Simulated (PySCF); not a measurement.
# Changing the system itself: Li2⁻ (quartet), part 2 of 4

PySCF 2.14.0; each run moves one setting of the base script, with the edits that it forces.

## 5. PCM, ε = 32.6

Variant 3 changes solvent: none (gas phase) → PCM, ε = 32.6; step after the SCF: optimize → analyze.

File input.py:

```python
from pyscf import gto, dft, solvent

mol = gto.M(
    atom='Li 0 0 0; Li 0 0 2.804',
    basis='pcseg-1',
    charge=-1,
    spin=3,
    verbose=4,
)
mf = dft.ROKS(mol, xc='olyp')
mf = mf.density_fit(auxbasis='def2-universal-jkfit')
mf = solvent.PCM(mf)
mf.with_solvent.eps = 32.6
mf = mf.newton()
mf.kernel()
mf.analyze()
print('orbital energies (hartree):', mf.mo_energy[..., max(0, mol.nelec[1]-3):mol.nelec[0]+3].round(4))
```

On the command line:

```console
$ OMP_NUM_THREADS=1 python input.py
```

Output:

```text
[... 20 set-up lines left out, the same as in an earlier log ...]
******** <class 'pyscf.soscf.newton_ah.SecondOrderPCMDFROKS'> ********
method = SecondOrderPCMDFROKS
[... 27 set-up lines left out, the same as in an earlier log ...]
******** <class 'pyscf.solvent.pcm.PCM'> (In testing) ********
[... 1 set-up line left out, the same as in an earlier log ...]
WARN: PCM is an experimental feature. It is still in testing.
Features and APIs may be changed in the future.
[... 1 set-up line left out, the same as in an earlier log ...]
lebedev_order = 29 (302 grids per sphere)
eps = 32.6
frozen = False
******** <class 'pyscf.solvent._attach_solvent.PCMDFROKS'> Newton solver flags ********
[... 18 set-up lines left out, the same as in an earlier log ...]
PCM E_diel = -0.00165187066730192
[... 1 set-up line left out, the same as in an earlier log ...]
WARN: HOMO -0.0349653731107992 >= LUMO -0.0349653731107983
[... 1 set-up line left out, the same as in an earlier log ...]
PCM E_diel = -0.0613273079352512
Solvent Energy = -0.0613273079352512
Initial guess E= -15.0090273231343  |g|= 0.022117
PCM E_diel = -0.0599774497272713
PCM E_diel = -0.0596897526094619
Solvent Energy = -0.0596897526094619
macro= 0  E= -15.0103422122576  delta_E= -0.00131489  |g|= 0.022117  2 KF 5 JK
PCM E_diel = -0.0597244682315909
PCM E_diel = -0.0597223086146379
Solvent Energy = -0.0597223086146379
macro= 1  E= -15.0103595904769  delta_E= -1.73782e-05  |g|= 0.0023144  2 KF 5 JK
PCM E_diel = -0.0597048684027667
Solvent Energy = -0.0597048684027667
macro= 2  E= -15.0103605524678  delta_E= -9.61991e-07  |g|= 0.000402694  1 KF 4 JK
PCM E_diel = -0.0596974828552138
Solvent Energy = -0.0596974828552138
macro= 3  E= -15.0103606094305  delta_E= -5.69628e-08  |g|= 8.72925e-05  1 KF 4 JK
PCM E_diel = -0.0596942918065045
Solvent Energy = -0.0596942918065045
macro= 4  E= -15.0103606142452  delta_E= -4.81469e-09  |g|= 2.64531e-05  1 KF 3 JK
PCM E_diel = -0.0596933459181962
Solvent Energy = -0.0596933459181962
macro= 5  E= -15.0103606146477  delta_E= -4.02437e-10  |g|= 8.16593e-06  1 KF 2 JK
Canonicalize SCF orbitals
macro X = 6  E=-15.0103606146477  |g|= 8.16593e-06  total 9 KF 30 JK
converged SCF energy = -15.0103606146477
**** SCF Summaries ****
Total Energy =                         -15.010360614647674
Nuclear Repulsion Energy =               1.698500320356634
One-electron Energy =                  -23.878163367530171
Two-electron Energy =                    7.228995778444057
Two-electron Coulomb Energy =           11.050288568626057
DFT Exchange-Correlation Energy =       -3.821292790181999
HOMO-LUMO gap [eV] =                     0.000000000000026
**** MO energy ****
                Roothaan           | alpha              | beta
MO #1   energy= -1.84888349821644  | -1.851305219674    | -1.84646177675887  occ= 2
MO #2   energy= -1.84862345134468  | -1.85105923449743  | -1.84618766819194  occ= 2
MO #3   energy= -0.0982385782316189 | -0.124887999163571 | -0.0715891572996673 occ= 1
MO #4   energy= -0.0396804015374593 | -0.0675669224621688 | -0.0117938806127499 occ= 1
MO #5   energy= -0.0210504088264695 | -0.0562912113744484 | 0.0141903937215096 occ= 1
MO #6   energy= -0.0128164720648814 | -0.0356851272280608 | 0.0100521830982978 occ= 0
MO #7   energy= -0.00581106697521622 | -0.0304344534999807 | 0.0188123195495486 occ= 0
MO #8   energy= 0.0344515754246486 | 0.00291034781958459 | 0.0659928030297137 occ= 0
MO #9   energy= 0.0412290733201738 | 0.0185830010537688 | 0.0638751455865791 occ= 0
MO #10  energy= 0.101653641297452  | 0.0836078257041004 | 0.119699456890804  occ= 0
MO #11  energy= 0.102493953200373  | 0.0850150291524863 | 0.11997287724826   occ= 0
MO #12  energy= 0.144941219894381  | 0.123883212416002  | 0.165999227372759  occ= 0
MO #13  energy= 0.259036788379766  | 0.253664995412052  | 0.264408581347481  occ= 0
MO #14  energy= 0.2818757525894    | 0.280168701424176  | 0.283582803754625  occ= 0
MO #15  energy= 0.287188187788237  | 0.292468101534639  | 0.281908274041835  occ= 0
MO #16  energy= 0.299228357497504  | 0.298341683850914  | 0.300115031144095  occ= 0
MO #17  energy= 0.302245889481412  | 0.308249691149428  | 0.296242087813396  occ= 0
MO #18  energy= 0.370838002688928  | 0.379047366074528  | 0.362628639303327  occ= 0
 ** Mulliken pop on meta-lowdin orthogonal AOs  **
 ** Mulliken pop  **
pop of  0 Li 1s           1.99918
pop of  0 Li 2s           0.96418
pop of  0 Li 3s           0.00865
pop of  0 Li 2px          0.27965
pop of  0 Li 2py          0.21958
pop of  0 Li 2pz          0.02405
pop of  0 Li 3px          0.00043
pop of  0 Li 3py          0.00034
pop of  0 Li 3pz          0.00395
pop of  1 Li 1s           1.99918
pop of  1 Li 2s           0.96418
pop of  1 Li 3s           0.00865
pop of  1 Li 2px          0.27965
pop of  1 Li 2py          0.21958
pop of  1 Li 2pz          0.02405
pop of  1 Li 3px          0.00043
pop of  1 Li 3py          0.00034
pop of  1 Li 3pz          0.00395
 ** Mulliken atomic charges  **
charge of    0Li =     -0.50000
charge of    1Li =     -0.50000

WARN: System has nonzero charge -1; the dipole moment is origin-dependent.
Location of origin: [0. 0. 0.]

Dipole moment(X, Y, Z, Debye): -0.00000,  0.00000, -6.73409
orbital energies (hartree): [-1.8489 -1.8486 -0.0982 -0.0397 -0.0211 -0.0128 -0.0058  0.0345]
```

Run time: 3.9 s. Hardware: 1 thread of Arm Neoverse N1, shared host.

Outcome: E(SCF) = -15.010361 Eh (-1.5256 eV from the base), 6 macro-iterations.

The bond length is a typed value, not an optimised one. The dipole of an ion depends on the origin.

[end of part 2 of 4]
